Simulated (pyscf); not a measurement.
Single points on ωB97X-D3(BJ)/def2-SVP structures (PySCF, gas phase). MP2 and CC: frozen core, UHF for open shells. ΔMP2 is the change of the MP2 total energy from the triple- to the quadruple-zeta basis.

Q: PBE/def2-TZVP puts the barrier of F–SiH•–F (SMILES F[SiH]F) + H₂O (SMILES O) -> HF (SMILES F) + HO–SiH•–F (SMILES O[SiH]F) (four-centre exchange; doublet surface; F–Si, H–O broken, F–H, O–Si formed) at 14.8 kcal/mol and the reaction energy at +8.4 kcal/mol, from the separated reactants. What do r²SCAN/def2-TZVP, B3LYP-D3(BJ)/def2-TZVP, CCSD(T)/def2-TZVPP + ΔMP2(QZVPP) give on the same structures?

A: r²SCAN: ΔE‡ = 16.3 kcal/mol, ΔE = +8.6 kcal/mol; B3LYP-D3(BJ): ΔE‡ = 19.5 kcal/mol, ΔE = +8.5 kcal/mol; CCSD(T): ΔE‡ = 22.6 kcal/mol, ΔE = +8.2 kcal/mol. PBE's barrier lies under all of them, by 1.5 to 7.9 kcal/mol. Its reaction energy lies within about 0.2 kcal/mol of all of them. On the product side the descent ends in a complex, 5.9 kcal/mol under the separated species and 17.2 kcal/mol under the saddle at ωB97X-D3(BJ)/def2-TZVP. At ωB97X-D3(BJ)/def2-TZVP the barrier from the zero used here is 19.3 kcal/mol. This is the saddle that the search found; another between the same sides may lie lower. The CCSD(T) − MP2 part came from the unnamed code, without density fitting, on the same reference.
